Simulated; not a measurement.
System: AlH (charge 0, triplet). This is an excited triplet: at this geometry the singlet lies 1.87 eV lower at CCSD(T)/CBS(aug-cc-pV(T+d)Z,aug-cc-pV(Q+d)Z). 
Structure (B3LYP-D3(BJ)/def2-TZVP minimum search):
SMILES: [AlH]
```xyz
2

Al     0.0000     0.0000    -0.1147
H      0.0000     0.0000     1.4914
```
Charge 0, spin multiplicity 3.

Basis-set convergence of Hartree-Fock and CCSD correlation energies (hartree) with the program. Valence correlation only, unless marked. Open shells are spin-unrestricted. Spin-orbit coupling is left out. Non-relativistic.

| basis | functions | E(HF) | E(corr, CCSD) |
|---|---|---|---|
| def2-SVP | 23 | -242.32948 | -0.04649 |
| def2-TZVPP | 56 | -242.41492 | -0.05605 |
| def2-QZVPP | 100 | -242.42202 | -0.05827 |

Extrapolating the two largest sets (X = 3 and 4) as X^-3: E(corr) = (64·(-0.05827) - 27·(-0.05605))/37 = -0.0599 Eh, an estimate of the basis-set limit. The largest set recovers 97.3 % of it, the smallest 77.6 %.
